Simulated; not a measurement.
Pyrite SiP2 was calculated with r²SCAN+rVV10 (plane waves, PAW).

Settings: plane-wave cutoff 560 eV, 10×10×10 k mesh, Fermi–Dirac smearing 0.05 eV, scalar-relativistic PAW data made under PBE.

Computed at the level's own relaxed cell.

Task: Predict the lattice parameter a.

Result: 
* **lattice parameter a**: 5.714 Å

The run finds no gap.
